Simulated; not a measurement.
Reaction (substitution at a C–C bond): `CC(C)[SiH3]` + `N=C=S` → `CN=C=S` + `CC[SiH3]`

Computed with an electronic-structure code on PBE0-D4/def2-TZVP structures; ΔE is electronic, products minus reactants. CCSD(T)/CBS adds triple-zeta CCSD(T) − MP2 to the extrapolated MP2 energy (def2 sets, frozen cores). This one scheme is used for every species. DFT in def2-TZVPP. B3LYP here is the variant with VWN-RPA as its local correlation; programs differ in this. One conformer a species, not always the lowest.

`CC(C)[SiH3]`:

Z-matrix (Å, degrees):
```
C
C 1 1.526
H 1 1.093 2 112.1
H 1 1.095 2 110.9 3 120.4
H 1 1.095 2 111.1 3 -120.4
C 2 1.526 1 111.4 3 -177.7
Si 2 1.884 1 111.1 3 57.8
H 2 1.098 1 108.5 3 -58.4
H 6 1.093 2 112.1 1 177.6
H 6 1.094 2 111.1 1 -61.9
H 6 1.095 2 110.9 1 57.3
H 7 1.489 2 110.8 1 -178.1
H 7 1.490 2 109.9 1 62.2
H 7 1.489 2 110.8 1 -57.5
```

`N=C=S`:

Cartesian coordinates in Å:
```
N 0.035 0.527 -0.642
C -0.078 -0.062 0.394
S -0.267 -0.700 1.809
H 0.310 0.235 -1.562
```

`CN=C=S`:

Cartesian coordinates in Å:
```
C 0.826 0.463 0.272
N -0.170 -0.437 -0.159
C -1.260 -0.788 -0.441
S -2.685 -1.339 -0.837
H 0.423 1.476 0.354
H 1.657 0.469 -0.436
H 1.211 0.156 1.247
```

`CC[SiH3]`:

Cartesian coordinates in Å:
```
C -1.097 0.595 -0.679
C 0.196 0.674 0.127
Si 0.909 -1.007 0.559
H -1.485 1.589 -0.914
H -1.876 0.059 -0.132
H -0.945 0.070 -1.626
H 0.033 1.225 1.060
H 0.959 1.235 -0.425
H 1.208 -1.778 -0.680
H -0.067 -1.792 1.365
H 2.166 -0.870 1.344
```

```tsv
level	ΔE (kJ/mol)
revPBE-D4	14.2
r2SCAN-D4	13.4
B3LYP-D4	8.2
CAM-B3LYP-D4	7.2
PBE-QIDH	9.9
MP2/def2-TZVPP	14.2
CCSD/def2-TZVPP	12.0
HF/CBS(def2)	-4.5
```

Problem. What does CCSD(T)/CBS give? (An estimate is asked.)

Solution. Computed: +15.3 kJ/mol. The listed levels differ from it by -1.1, -1.9, -7.1, -8.1, -5.4, -1.1, -3.3, -19.8 kJ/mol.

Largest T1 diagnostic among the species: 0.019.

The D4 term adds +6.1 kJ/mol with B3LYP and +3.3 kJ/mol with PBE0; it sums over pairs of atoms, weighted by their polarisabilities, and B3LYP, whose exchange is more repulsive, gets the larger term. In def2-TZVPP, CCSD(T) changes the Hartree–Fock value by +19.6 kJ/mol (the triples alone add +3.4 kJ/mol) and MP2 changes it by +18.4 kJ/mol.

CCSD(T)/CBS has its own doubt, a few kJ/mol and more with outer-core shells, so smaller differences from it don't rank the levels.

Wall times of runs on species here (4 to 14 atoms): revPBE-D4/def2-TZVPP single point (4 runs), 0.91 to 2.1 s each; PBE0-D4/def2-TZVPP single point (4 runs), 1.6 to 2.8 s each; CAM-B3LYP-D4/def2-TZVPP single point (4 runs), 2.9 to 3.6 s each; B3LYP-D4/def2-TZVPP single point (4 runs), 2.1 to 4.9 s each; PBE0-D4/def2-TZVP relaxation (4 runs), 15 to 24 s each; PBE0-D4/def2-TZVP vibrational analysis (4 runs), 20 s to 2.5 min each. They ran on 2 to 4 threads of AMD EPYC 7B13 or AMD EPYC 7R13 (where recorded). Some hosts were shared, so the times are rough. The program was a development build.
